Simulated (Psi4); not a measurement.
# doublet PN+: levels of theory compared

We compute a comparison of 3 runs (UBLYP/aug-cc-pVTZ, UPBE/aug-cc-pVTZ, USVWN5/aug-cc-pVTZ) of doublet PN+. 

The results are computed with Psi4 1.11.

2 further runs of the same task are left out: 2 that didn't finish.

### Step 1. The structure to begin with

PN+ has 2 atoms, charge +1, and is taken as a doublet. As SMILES of the parent species, `N#P`. The bond length is the one measured for the parent species. That shape belongs to the parent species and isn't relaxed for this state.

Bond lengths: N1–P2 1.491 Å.

### Step 2. Energy and forces at UBLYP/aug-cc-pVTZ (run 1)

input.in reads:

```
memory 1600 mb

molecule {
  1 2
  N      0.00000000     0.00000000     0.00000000
  P      0.00000000     0.00000000     2.81732843
  units au
  symmetry c1
  no_reorient
  no_com
}

set {
  reference uks
  puream true
  e_convergence 1e-09
  d_convergence 1e-08
  scf_type pk
  dft_radial_points 99
  dft_spherical_points 590
  maxiter 200
}

energy_value = gradient('blyp/aug-cc-pVTZ')
```

The run is started by

```bash
$ psi4 -n 1 input.in input.out
```

input.out:

```text
[...]
  Running in c1 symmetry.
[...]
  Nuclear repulsion =   37.269350240433276
[...]
  Multiplicity = 2
[...]
  Nalpha       = 11
  Nbeta        = 10
[...]
    Number of basis functions: 96
[...]
   @UKS iter   1:  -395.14822427085636    5.49559e-01   1.07527e-02 DIIS/ADIIS
[...]
   @UKS iter  13:  -395.67562332843448   -3.35376e-12   1.60328e-09 DIIS
[...]
   @S^2 Observed:                7.633828911E-01
[...]
    Orbital Energies [Eh]
    ---------------------
    Alpha Occupied:
       1A    -76.813266     2A    -14.418039     3A     -6.718705
       4A     -4.945424     5A     -4.943482     6A     -4.943482
       7A     -1.122215     8A     -0.785709     9A     -0.652531
      10A     -0.621113    11A     -0.621113
    Alpha Virtual:
      12A     -0.425185    13A     -0.425185    14A     -0.256177
      15A     -0.169878    16A     -0.124940    17A     -0.124940
      18A     -0.120516    19A     -0.120516    20A     -0.107860
      21A     -0.067709    22A     -0.067709    23A     -0.056441
      24A     -0.016490    25A     -0.016490    26A      0.012059
[...]
  @UKS Final Energy:  -395.67562332843448
   => Energetics <=
    Nuclear Repulsion Energy =             37.2693502404332762
    One-Electron Energy =                -612.2563523550281843
    Two-Electron Energy =                 209.0269480587695057
    DFT Exchange-Correlation Energy =     -29.7155692726090592
    Empirical Dispersion Energy =           0.0000000000000000
    VV10 Nonlocal Energy =                  0.0000000000000000
    Total Energy =                       -395.6756233284344830
[...]
 Multipole Moments:
 ------------------------------------------------------------------------------------
     Multipole            Electronic (a.u.)      Nuclear  (a.u.)        Total (a.u.)
 ------------------------------------------------------------------------------------
 L = 1.  Multiply by 2.5417464519 to convert [e a0] to [Debye]
 Dipole X            :         -0.0000000            0.0000000           -0.0000000
 Dipole Y            :         -0.0000000            0.0000000           -0.0000000
 Dipole Z            :        -39.5279715           42.2599264            2.7319550
 Magnitude           :                                                    2.7319550
[...]
  -Total Gradient:
     Atom            X                  Y                   Z
    ------   -----------------  -----------------  -----------------
       1        0.000000000000    -0.000000000000     0.009394751263
       2       -0.000000000000     0.000000000000    -0.009394262936
[...]
```

It took 15 s on 1 thread of Intel Xeon 6975P-C (Granite Rapids), shared host; peak memory 0.87 GiB.

### Step 3. Energy and forces at UPBE/aug-cc-pVTZ (run 2)

calc.inp reads:

```
memory 1.6 GB

molecule m {
  1 2
  N      0.00000000     0.00000000     0.00000000
  P      0.00000000     0.00000000     2.81732843
  units au
  symmetry c1
}

set {
  basis aug-cc-pVTZ
  reference uks
  puream true
  e_convergence 1e-09
  d_convergence 1e-08
  scf_type pk
  dft_radial_points 99
  dft_spherical_points 590
  maxiter 200
}

e_tot, wfn = gradient("pbe", return_wfn=True)
oeprop(wfn, "DIPOLE", "WIBERG_LOWDIN_INDICES", "QUADRUPOLE")
print_variables()
```

The run is started by

```bash
$ psi4 -i calc.inp -o calc.out -n 1
```

calc.out:

```text
[...]
  Running in c1 symmetry.
[...]
  Nuclear repulsion =   37.269350240433290
[...]
  Multiplicity = 2
[...]
  Nalpha       = 11
  Nbeta        = 10
[...]
    Number of basis functions: 96
[...]
   @UKS iter   1:  -394.97793242998404    5.00464e-01   1.00656e-02 ADIIS/DIIS
[...]
   @UKS iter  13:  -395.45181864438280   -4.32010e-12   2.65742e-09 DIIS
[...]
   @S^2 Observed:                7.655093687E-01
[...]
  @UKS Final Energy:  -395.45181864438280
   => Energetics <=
    Nuclear Repulsion Energy =             37.2693502404332904
    One-Electron Energy =                -612.2269744570724015
    Two-Electron Energy =                 208.9921636370096110
    DFT Exchange-Correlation Energy =     -29.4863580647532793
    Empirical Dispersion Energy =           0.0000000000000000
    VV10 Nonlocal Energy =                  0.0000000000000000
    Total Energy =                       -395.4518186443827972
[...]
  -Total Gradient:
     Atom            X                  Y                   Z
    ------   -----------------  -----------------  -----------------
       1        0.000000000000     0.000000000000     0.005448193933
       2        0.000000000000    -0.000000000000    -0.005448241414
[...]
 Multipole Moments:
 ------------------------------------------------------------------------------------
     Multipole            Electronic (a.u.)      Nuclear  (a.u.)        Total (a.u.)
 ------------------------------------------------------------------------------------
 L = 1.  Multiply by 2.5417464519 to convert [e a0] to [Debye]
 Dipole X            :         -0.0000000            0.0000000           -0.0000000
 Dipole Y            :          0.0000000            0.0000000            0.0000000
 Dipole Z            :          1.1937090           -0.4240837            0.7696253
 Magnitude           :                                                    0.7696253
 L = 2.  Multiply by 1.3450342976 to convert [e a0^2] to [Debye ang]
 Quadrupole XX       :        -10.6270198            0.0000000          -10.6270198
 Quadrupole XY       :         -0.0000000            0.0000000           -0.0000000
[...]
```

Wall time 16 s (1 thread of Intel Xeon 6975P-C (Granite Rapids), shared host); peak memory 0.87 GiB.

### Step 4. Energy and forces at USVWN5/aug-cc-pVTZ (run 3)

input.dat reads:

```
memory 1.6 GB

molecule m {
  1 2
  N      0.00000000     0.00000000     0.00000000
  P      0.00000000     0.00000000     2.81732843
  units au
  symmetry c1
  no_reorient
  no_com
}

set basis aug-cc-pVTZ
set reference uks
set puream true
set e_convergence 1e-09
set d_convergence 1e-08
set scf_type pk
set dft_radial_points 99
set dft_spherical_points 590
set maxiter 200

e_tot, wfn = gradient('scf', dft_functional={"name": "SVWN5", "x_functionals": {"LDA_X": {}}, "c_functionals": {"LDA_C_VWN": {}}}, return_wfn=True)
oeprop(wfn, 'WIBERG_LOWDIN_INDICES', 'DIPOLE', 'QUADRUPOLE', title='SCF')
```

The run is started by

```bash
$ psi4 input.dat output.dat -n 1
```

output.dat:

```text
[...]
  Running in c1 symmetry.
[...]
  Nuclear repulsion =   37.269350240433276
[...]
  Multiplicity = 2
[...]
  Nalpha       = 11
  Nbeta        = 10
[...]
    Number of basis functions: 96
[...]
   @UKS iter   1:  -393.50041481229243    5.09777e-01   1.00460e-02 DIIS/ADIIS
[...]
   @UKS iter  13:  -393.96800511426892   -9.09495e-13   5.81503e-10 DIIS
[...]
   @S^2 Observed:                7.655852847E-01
[...]
  @UKS Final Energy:  -393.96800511426892
   => Energetics <=
    Nuclear Repulsion Energy =             37.2693502404332762
    One-Electron Energy =                -612.0951072377117725
    Two-Electron Energy =                 208.8201158292739592
    DFT Exchange-Correlation Energy =     -27.9623639462643787
    Empirical Dispersion Energy =           0.0000000000000000
    VV10 Nonlocal Energy =                  0.0000000000000000
    Total Energy =                       -393.9680051142689194
[...]
  -Total Gradient:
     Atom            X                  Y                   Z
    ------   -----------------  -----------------  -----------------
       1        0.000000000000    -0.000000000000    -0.008551769178
       2       -0.000000000000    -0.000000000000     0.008551778835
[...]
 Multipole Moments:
 ------------------------------------------------------------------------------------
     Multipole            Electronic (a.u.)      Nuclear  (a.u.)        Total (a.u.)
 ------------------------------------------------------------------------------------
 L = 1.  Multiply by 2.5417464519 to convert [e a0] to [Debye]
 Dipole X            :          0.0000000            0.0000000            0.0000000
 Dipole Y            :          0.0000000            0.0000000            0.0000000
 Dipole Z            :        -39.5221246           42.2599264            2.7378019
 Magnitude           :                                                    2.7378019
 L = 2.  Multiply by 1.3450342976 to convert [e a0^2] to [Debye ang]
 Quadrupole XX       :        -10.6471763            0.0000000          -10.6471763
 Quadrupole XY       :          0.0000000            0.0000000            0.0000000
[...]
```

It took 14 s on 1 thread of Intel Xeon 6975P-C (Granite Rapids), shared host; peak memory 0.65 GiB.

### Step 5. All runs side by side

```tsv
run	level	energy (Eh)	HOMO energy (eV)	LUMO energy (eV)	⟨S²⟩	wall time
1	UBLYP/aug-cc-pVTZ	-395.675623	-16.52	-15.67	0.763	15 s
2	UPBE/aug-cc-pVTZ	-395.451819	-16.70	-15.72	0.766	16 s
3	USVWN5/aug-cc-pVTZ	-393.968005	-16.79	-16.16	0.766	14 s
```

### Step 6. Outcome

```
                                 quantity          value
                      run 3: total energy  -393.96801 Eh
run 3: HOMO energy (highest over α and β)      -16.79 eV
 run 3: LUMO energy (lowest over α and β)      -16.16 eV
                              run 3: ⟨S²⟩          0.766
          run 3: largest force on an atom     0.440 eV/Å
```

Totals of different functionals can't be ranked against each other. All runs together took 45 s, the longest 16 s.
